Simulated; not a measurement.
Reaction (substitution at a C–C bond): `C#CCC#N` + `OCF` → `N#CCOCF` + `C#C`

Gas-phase electronic energies from the program, PBE0-D4/def2-TZVP geometries. CCSD(T)/CBS adds triple-zeta CCSD(T) − MP2 to the extrapolated MP2 energy (def2 sets, frozen cores). This one scheme is used for every species. DFT in def2-TZVPP. One conformer a species, not always the lowest.

| level | ΔE (kJ/mol) |
| --- | --- |
| ωB97M-V | 58.4 |
| CCSD/CBS(def2) | 61.0 |

Problem. What does CCSD(T)/CBS give? (Best estimate.)

Solution. Computed: +60.3 kJ/mol. The listed levels differ from it by -1.9, 0.7 kJ/mol.

Largest T1 diagnostic among the species: 0.013.

CCSD(T)/CBS has its own doubt, a few kJ/mol and more with outer-core shells, so smaller differences from it don't rank the levels.

Wall-clock times of runs on species here: PBE0-D4/def2-TZVP vibrational analysis (3 runs), 6 to 65 s each. They ran on 2 threads (processor not recorded). Development build of the program.
